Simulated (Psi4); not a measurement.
**Si2H5O (SMILES O[SiH][SiH3]) at UCAM-B3LYP/aug-cc-pVDZ (sweep point 4)**

What is the vertical ionisation energy of Si2H5O at UCAM-B3LYP/aug-cc-pVDZ (sweep point 4)? 

The calculation is run with Psi4 1.11.

### Step 1. The molecule

The species is Si2H5O (8 atoms), meant as a doublet with charge 0. As SMILES, `O[SiH][SiH3]`. Geometry: relaxed at PBE0-D4/def2-TZVP. This is one conformer, not always the lowest.

Bond lengths: O1–Si2 1.657 Å, Si2–Si3 2.344 Å, O1–H4 0.959 Å, Si2–H5 1.490 Å, Si3–H6 1.488 Å, Si3–H7 1.491 Å, Si3–H8 1.489 Å. Angles: O1–Si2–Si3 114.2°, O1–Si2–H5 104.7°, Si3–Si2–H5 113.1°, Si2–O1–H4 116.9°, Si2–Si3–H6 108.0°, Si2–Si3–H7 114.5°, Si2–Si3–H8 108.6°, H6–Si3–H7 108.9°, H6–Si3–H8 108.7°, H7–Si3–H8 108.0°.

### Step 2. The energy at UCAM-B3LYP/aug-cc-pVDZ (sweep point 4)

job.inp reads:

```
memory 1600 mb

molecule geom {
  0 2
  O     -0.929000     0.938400    -1.717100
  Si     0.090400     1.134000    -0.425000
  Si     0.314200    -0.774200     0.917600
  H     -1.805900     0.598400    -1.530300
  H      1.378700     1.582300    -1.024400
  H      1.190000    -0.426800     2.069000
  H      0.883900    -1.960400     0.216700
  H     -1.030200    -1.148700     1.437600
  symmetry c1
}

set {
  basis                aug-cc-pVDZ
  reference            uks
  puream               true
  scf_type             pk
  dft_radial_points    99
  dft_spherical_points 590
  maxiter              100
}

energy_value, wavefunction = energy('cam-b3lyp', return_wfn=True)
```

Launch:

```
$ psi4 job.inp job.out -n 1
```

job.out:

```text
[...]
  Running in c1 symmetry.
[...]
  Nuclear repulsion =  142.948479423165793
[...]
  Multiplicity = 2
[...]
  Nalpha       = 21
  Nbeta        = 20
[...]
    Number of basis functions: 122
[...]
   @UKS iter   1:  -657.00588498506750   -5.17390e-01   5.34244e-03 ADIIS/DIIS
[...]
   @UKS iter   8:  -657.18340454681936   -2.24505e-07   6.83447e-07 DIIS
[...]
   @S^2 Observed:                7.533836583E-01
[...]
    Orbital Energies [Eh]
    ---------------------
    Alpha Occupied:
       1A    -66.244253     2A    -66.216280     3A    -19.241754
       4A     -5.387991     5A     -5.364799     6A     -3.749523
       7A     -3.747037     8A     -3.744460     9A     -3.723734
      10A     -3.723281    11A     -3.723083    12A     -1.106085
      13A     -0.661231    14A     -0.618787    15A     -0.514823
      16A     -0.466896    17A     -0.445092    18A     -0.420055
      19A     -0.416163    20A     -0.360544    21A     -0.253801
    Alpha Virtual:
      22A     -0.000173    23A      0.017646    24A      0.026482
      25A      0.043015    26A      0.043332    27A      0.047900
[...]
  @UKS Final Energy:  -657.18340454681936
   => Energetics <=
    Nuclear Repulsion Energy =            142.9484794231657929
    One-Electron Energy =               -1193.2120435565821026
    Two-Electron Energy =                 432.4434055233182335
    DFT Exchange-Correlation Energy =     -39.3632459367212348
    Empirical Dispersion Energy =           0.0000000000000000
    VV10 Nonlocal Energy =                  0.0000000000000000
    Total Energy =                       -657.1834045468193608
[...]
 Multipole Moments:
 ------------------------------------------------------------------------------------
     Multipole            Electronic (a.u.)      Nuclear  (a.u.)        Total (a.u.)
 ------------------------------------------------------------------------------------
 L = 1.  Multiply by 2.5417464519 to convert [e a0] to [Debye]
 Dipole X            :         -1.1126076            0.7618317           -0.3507759
 Dipole Y            :          2.5211259           -2.7165735           -0.1954477
 Dipole Z            :         -1.6450046            1.8672778            0.2222732
 Magnitude           :                                                    0.4589650
[...]
```

Run time: 39 s. Hardware: 1 thread of Intel Xeon 6975P-C (Granite Rapids), shared host; peak memory 1.1 GiB.

### Step 3. The singlet cation

job.inp reads:

```
memory 1600 mb

molecule {
  1 1
  O     -0.929000     0.938400    -1.717100
  Si     0.090400     1.134000    -0.425000
  Si     0.314200    -0.774200     0.917600
  H     -1.805900     0.598400    -1.530300
  H      1.378700     1.582300    -1.024400
  H      1.190000    -0.426800     2.069000
  H      0.883900    -1.960400     0.216700
  H     -1.030200    -1.148700     1.437600
  units angstrom
  symmetry c1
}

set basis aug-cc-pVDZ
set puream true
set scf_type pk
set dft_radial_points 99
set dft_spherical_points 590

energy_value = energy('cam-b3lyp')
```

Launch:

```
$ psi4 -i job.inp -o job.out -n 1
```

job.out:

```text
[...]
  Running in c1 symmetry.
[...]
  Nuclear repulsion =  142.948479423165793
[...]
  Multiplicity = 1
[...]
  Nalpha       = 20
  Nbeta        = 20
[...]
    Number of basis functions: 122
[...]
   @RKS iter   1:  -656.72410967951203   -2.35615e-01   5.11197e-03 DIIS/ADIIS
[...]
   @RKS iter   8:  -656.89550137232015   -6.54388e-07   8.42316e-07 DIIS
[...]
    Orbital Energies [Eh]
    ---------------------
    Doubly Occupied:
       1A    -66.529493     2A    -66.423605     3A    -19.481989
       4A     -5.668540     5A     -5.571705     6A     -4.032350
       7A     -4.026286     8A     -4.023036     9A     -3.932510
      10A     -3.929068    11A     -3.928929    12A     -1.334008
      13A     -0.885610    14A     -0.824521    15A     -0.732543
      16A     -0.691876    17A     -0.661545    18A     -0.608727
      19A     -0.599901    20A     -0.577655
[...]
  @RKS Final Energy:  -656.89550137232015
   => Energetics <=
    Nuclear Repulsion Energy =            142.9484794231657929
    One-Electron Energy =               -1183.7288282560020889
    Two-Electron Energy =                 423.0647229487755681
    DFT Exchange-Correlation Energy =     -39.1798754882593201
    Empirical Dispersion Energy =           0.0000000000000000
    VV10 Nonlocal Energy =                  0.0000000000000000
    Total Energy =                       -656.8955013723200409
[...]
 Multipole Moments:
 ------------------------------------------------------------------------------------
     Multipole            Electronic (a.u.)      Nuclear  (a.u.)        Total (a.u.)
 ------------------------------------------------------------------------------------
 L = 1.  Multiply by 2.5417464519 to convert [e a0] to [Debye]
 Dipole X            :         -0.9439016            0.7618317           -0.1820699
 Dipole Y            :          3.2063132           -2.7165735            0.4897396
 Dipole Z            :         -1.4621320            1.8672778            0.4051457
 Magnitude           :                                                    0.6611637
[...]
```

Wall time 31 s (1 thread of Intel Xeon 6975P-C (Granite Rapids), shared host); peak memory 1.1 GiB.

### Step 4. Summary of results

At UCAM-B3LYP/aug-cc-pVDZ (sweep point 4):

| quantity | value |
| --- | --- |
| doublet Si2H5O: total energy | -657.18340 Eh |
| doublet Si2H5O: dipole moment | 1.17 D |
| doublet Si2H5O: HOMO energy (highest over α and β) | -6.91 eV |
| doublet Si2H5O: LUMO energy (lowest over α and β) | -1.47 eV |
| doublet Si2H5O: ⟨S²⟩ | 0.753 |
| singlet cation: total energy | -656.89550 Eh |
| singlet cation: HOMO energy | -15.72 eV |
| singlet cation: LUMO energy | -8.69 eV |
| singlet cation: HOMO–LUMO gap | 7.03 eV |
| vertical ionisation energy (to the singlet cation) | 7.834 eV |

In words: Removing an electron at fixed nuclei costs 7.83 eV (756 kJ/mol). Only the singlet of the ionised species was computed; a triplet could lie lower.
